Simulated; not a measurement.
# C₃H₇ radical: a reaction over two bond lengths, part 2 of 2

Aim: map the energy of the system CH₄ + C₂H₃, spin multiplicity 2 over two coordinates, and find its wells, ridges and stiffness.

UKS PBE0-D4/def2-SVP.

### 5 Grid point (1.078 Å, 2.163 Å)

The input, input.yaml:

```yaml
crystal:
  periodic: [false, false, false]
  atoms:
    - { symbol: H, position_ang: [0.111964, -0.431001, -0.018753] }
    - { symbol: C, position_ang: [1.882648, 0.248494, 1.021216] }
    - { symbol: C, position_ang: [-0.809377, -0.643405, -0.536536] }
    - { symbol: C, position_ang: [-1.666415, 0.339579, -0.801505] }
    - { symbol: H, position_ang: [2.427723, -0.547586, 0.512911] }
    - { symbol: H, position_ang: [1.72956, 1.203651, 0.517741] }
    - { symbol: H, position_ang: [1.350703, 0.035158, 1.948817] }
    - { symbol: H, position_ang: [-0.952726, -1.695633, -0.804392] }
    - { symbol: H, position_ang: [-2.598857, 0.112981, -1.328211] }
    - { symbol: H, position_ang: [-1.475022, 1.377863, -0.511188] }
magnetization:
  spin_polarized: true
  initial_magnetization: 1
basis:
  gaussian: { orbitals: def2-SVP }
hamiltonian:
  xc: pbe0
  dispersion: d4
output:
  forces: true
relax:
  f_tol: 0.02
  max_steps: 50
  escape_saddle: false
  constraints: [{ distance: [0, 2] }, { distance: [0, 1] }]
```

On the command line:

```console
dft run input.yaml --threads 1 --pin off --max-ram 2560MiB --backend cpu --events-out ev --progress --plain --runs-dir out
```

What it wrote (excerpt; [...] marks lines left out):

```text
Warning: RAYON_NUM_THREADS=1 ignored (pool sized by the plan → 1); use --threads N
[...]
Functional definition: PBE0
[...]
879 factors; integrals over basis functions are off by at most 3.6e-4 eV
[...]
mean field -3215.74102910 eV, -118.1763031118 hartree, gradient 2.1e-5 eV, S^2 0.754544; 0 other end points of the search recorded, 0 dependent functions left out
[...]
reference -3215.74105480 eV, -118.1763040565 hartree; 13, 12 occupied and 64, 65 virtual orbitals, 879 factors
relax step   1: F+E_penalty+E_count = -3215.82990236 eV  Δ(F+E_penalty+E_count) = +0.000e0 eV  max|allowed force component| = 4.481e-1 eV/Å  Δτ_max = 0.0000 Å  (29 SCF iters, accepted)
[...]
relax step   6: F+E_penalty+E_count = -3215.85673483 eV  Δ(F+E_penalty+E_count) = -7.276e-5 eV  max|allowed force component| = 3.968e-2 eV/Å  Δτ_max = 0.0086 Å  (26 SCF iters, accepted)
[...]
Total energy: -3215.85685388 eV, -118.1805595940 hartree
Atom 0 at     0.102351    -0.450647    -0.029848 Å, force     0.533191     0.083694     0.289642 eV/Å
Atom 1 at     1.868341     0.237953     1.012111 Å, force     0.200246     0.071235     0.117978 eV/Å
Atom 2 at    -0.821798    -0.651263    -0.547329 Å, force    -0.745524    -0.166477    -0.413074 eV/Å
Atom 3 at    -1.690918     0.319878    -0.817324 Å, force     0.008943     0.001508     0.016463 eV/Å
Atom 4 at     2.495550    -0.529429     0.556307 Å, force    -0.008435     0.013703     0.008871 eV/Å
Atom 5 at     1.784677     1.219265     0.543349 Å, force     0.003110    -0.010089     0.006128 eV/Å
Atom 6 at     1.408400     0.058364     1.984716 Å, force     0.008610     0.004055    -0.012732 eV/Å
Atom 7 at    -1.016059    -1.688391    -0.839976 Å, force     0.001551     0.001161    -0.003042 eV/Å
Atom 8 at    -2.633184     0.128175    -1.340173 Å, force     0.002651    -0.001341    -0.003291 eV/Å
Atom 9 at    -1.497159     1.356196    -0.521734 Å, force    -0.004342     0.002551    -0.006942 eV/Å
Dipole moment:     0.048574     0.005347     0.027278 e Å
```

Run time: 26 s. Hardware: 1 thread of Arm Neoverse V1, shared host; peak memory 0.17 GiB.

That is −55 kJ/mol from the zero.

### 6 All points together

100 points were computed. Energies in kJ/mol, from a guessed transition structure relaxed with its forming and breaking bonds held:

```csv
"distance H1–C2 (bond that breaks) (Å) ↓, distance H1–C3 (bond that forms) (Å) →",0.963,1.078,1.238,1.419,1.616,1.826,2.047,2.278,2.517,2.763
2.163,−15,−55,−33,36,122,204,266,304,325,336
1.999,−7,−50,−31,34,114,187,239,270,286,295
1.839,5,−41,−27,31,101,161,201,222,233,238
1.686,23,−28,−23,24,81,125,151,164,170,174
1.539,50,−10,−17,15,52,80,95,102,105,107
1.398,89,17,−8,3,20,33,39,41,43,44
1.267,144,55,7,−5,−6,−7,−8,−8,−8,−8
1.146,221,111,38,2,−16,−27,−34,−37,−38,−39
1.040,308,190,94,37,4,−16,−27,−33,−35,−36
0.963,365,268,162,92,49,23,9,2,−1,−2
```

The dipole moment (D) at each point:

| distance H1–C2 (bond that breaks) (Å) ↓, distance H1–C3 (bond that forms) (Å) → | 0.963 | 1.078 | 1.238 | 1.419 | 1.616 | 1.826 | 2.047 | 2.278 | 2.517 | 2.763 |
| --- | --- | --- | --- | --- | --- | --- | --- | --- | --- | --- |
| 2.163 | 0.19 | 0.27 | 0.35 | 0.36 | 0.30 | 0.17 | 0.14 | 0.22 | 0.12 | 0.11 |
| 1.999 | 0.20 | 0.30 | 0.39 | 0.43 | 0.37 | 0.17 | 0.15 | 0.20 | 0.13 | 0.06 |
| 1.839 | 0.19 | 0.31 | 0.43 | 0.45 | 0.32 | 0.07 | 0.26 | 0.34 | 0.29 | 0.23 |
| 1.686 | 0.17 | 0.30 | 0.40 | 0.37 | 0.14 | 0.23 | 0.46 | 0.51 | 0.45 | 0.42 |
| 1.539 | 0.11 | 0.23 | 0.31 | 0.20 | 0.12 | 0.45 | 0.62 | 0.64 | 0.60 | 0.54 |
| 1.398 | 0.04 | 0.13 | 0.16 | 0.02 | 0.34 | 0.60 | 0.72 | 0.74 | 0.71 | 0.66 |
| 1.267 | 0.12 | 0.04 | 0.03 | 0.17 | 0.46 | 0.67 | 0.77 | 0.79 | 0.78 | 0.74 |
| 1.146 | 0.17 | 0.05 | 0.05 | 0.23 | 0.49 | 0.68 | 0.78 | 0.81 | 0.80 | 0.75 |
| 1.040 | 1.76 | 0.76 | 0.05 | 0.22 | 0.46 | 0.65 | 0.76 | 0.80 | 0.80 | 0.76 |
| 0.963 | 2.13 | 1.44 | 0.67 | 0.16 | 0.41 | 0.61 | 0.72 | 0.78 | 0.78 | 0.76 |

The ⟨S²⟩ (ħ²) at each point:

```tsv
distance H1–C2 (bond that breaks) (Å) ↓, distance H1–C3 (bond that forms) (Å) →	0.963	1.078	1.238	1.419	1.616	1.826	2.047	2.278	2.517	2.763
2.163	0.75	0.75	0.75	0.76	0.76	0.81	0.92	1.03	1.10	1.13
1.999	0.75	0.75	0.76	0.76	0.77	0.81	0.88	0.91	0.91	0.88
1.839	0.75	0.76	0.76	0.76	0.78	0.81	0.82	0.81	0.79	0.78
1.686	0.76	0.76	0.76	0.76	0.78	0.79	0.79	0.78	0.77	0.77
1.539	0.76	0.76	0.76	0.77	0.77	0.78	0.77	0.77	0.77	0.77
1.398	0.76	0.76	0.76	0.77	0.77	0.77	0.77	0.77	0.77	0.77
1.267	0.76	0.76	0.76	0.77	0.77	0.77	0.77	0.77	0.77	0.77
1.146	0.76	0.76	0.76	0.77	0.77	0.77	0.77	0.77	0.77	0.77
1.040	0.76	0.76	0.76	0.77	0.77	0.77	0.77	0.77	0.77	0.77
0.963	0.76	0.75	0.76	0.77	0.77	0.77	0.77	0.77	0.77	0.77
```

Energy (kJ/mol) at eleven even steps along the easiest path on the interpolated surface, from (1.078 Å, 2.163 Å): −56, −51, −42, −29, −13, −5, −19, −33, −39, −41, −42.

### 7 Outcome

This closing draws on all 2 parts.

| quantity | value |
| --- | --- |
| lowest point | (1.078 Å, 2.163 Å), −55 kJ/mol |
| highest computed point | (0.963 Å, 0.963 Å), 420 kJ/mol above the lowest |
| dipole moment (D) | 0.02 at (1.419 Å, 1.398 Å) to 2.13 at (0.963 Å, 0.963 Å); 0.27 at the lowest point |
| ⟨S²⟩ (ħ²) | 0.75 at (1.078 Å, 0.963 Å) to 1.13 at (2.763 Å, 2.163 Å); 0.75 at the lowest point |
| time for the whole task | 48 min on 1 thread, shared host |

In words: The lowest computed point is at (1.078 Å, 2.163 Å), −55 kJ/mol from a guessed transition structure relaxed with its forming and breaking bonds held. It lies at the edge of the scanned range, so the true minimum may lie outside. The highest computed point, (0.963 Å, 0.963 Å), lies 420 kJ/mol above the lowest. Two valleys reach the map's edge, at (1.078 Å, 2.163 Å) and at (2.763 Å, 1.146 Å). 
